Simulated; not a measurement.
Cartesian coordinates (Å):
```xyz
10

C      0.3779     1.0678    -0.1469
C      1.1417    -0.0206    -0.0257
C     -0.0302    -0.9698     0.1257
C     -0.9280     0.3095    -0.0168
H      0.5948     2.1190    -0.2876
H      2.2116    -0.1850    -0.0311
H     -0.1529    -1.7065    -0.6713
H     -0.1092    -1.4799     1.0882
H     -1.5747     0.3195    -0.8969
H     -1.5310     0.5461     0.8625
```
Charge 0, spin multiplicity 1.

Level of theory: frozen-core CCSD(T)/cc-pVTZ // B3LYP-D3(BJ)/def2-TZVP.

HF energy: -154.95333 Ha
MP2 correlation energy: -0.65964 Ha

Problem. Estimate the CCSD correlation energy, the (T) correction, the total energy and the T1 diagnostic.

Solution. 
```yaml
CCSD correlation energy: -0.69239 Ha
"(T) correction": -0.03168 Ha
CCSD(T) total energy: -155.67741 Ha
T1 diagnostic: 0.010
```
